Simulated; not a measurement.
Program: an electronic-structure code.

input.yaml

```yaml
crystal:
  periodic: [false, false, false]
  atoms:
    - { symbol: C, position_ang: [-0.609524, 1.39826, -0.330337] }
    - { symbol: C, position_ang: [0.096652, 0.308286, -0.099811] }
    - { symbol: C, position_ang: [0.812789, -0.782135, 0.131316] }
    - { symbol: O, position_ang: [0.347765, -2.015321, 0.503226] }
    - { symbol: H, position_ang: [-1.000658, 1.641949, -1.336825] }
    - { symbol: H, position_ang: [-0.842327, 2.126283, 0.47044] }
    - { symbol: H, position_ang: [1.912426, -0.778338, 0.034597] }
    - { symbol: H, position_ang: [-0.624922, -1.955983, 0.571493] }
basis:
  gaussian: { orbitals: def2-SVP }
hamiltonian:
  xc: pbe
  dispersion: d4
neb:
  order_check: false
  images: 5
  f_tol: 0.05
  max_iterations: 8
  initial_path: linear
  final_atoms:
    - { symbol: C, position_ang: [-0.609524, 1.39826, -0.330337] }
    - { symbol: C, position_ang: [0.096652, 0.308286, -0.099811] }
    - { symbol: C, position_ang: [0.812789, -0.782135, 0.131316] }
    - { symbol: O, position_ang: [0.347765, -2.015321, 0.503226] }
    - { symbol: H, position_ang: [-1.000658, 1.641949, -1.336825] }
    - { symbol: H, position_ang: [-0.842327, 2.126283, 0.47044] }
    - { symbol: H, position_ang: [1.912426, -0.778338, 0.034597] }
    - { symbol: H, position_ang: [-0.624922, -1.955983, 0.571493] }
```

Command:

```bash
$ dft run input.yaml --threads 1 --pin off --max-ram 2048MiB --backend cpu --events-out ev --progress --plain --runs-dir out
```

What happens when this is run?

The input was rejected before any iteration.

```
Error: invalid value for `neb.final_atoms`: is identical to crystal.atoms — the two endpoints must differ for a path to exist
```

Time and hardware: the PBE-D4/def2-SVP path search behind this (8 atoms in its input) lasted 0.01 s of wall time on one thread of Arm Neoverse V2. The host was shared, and the program was a development build.
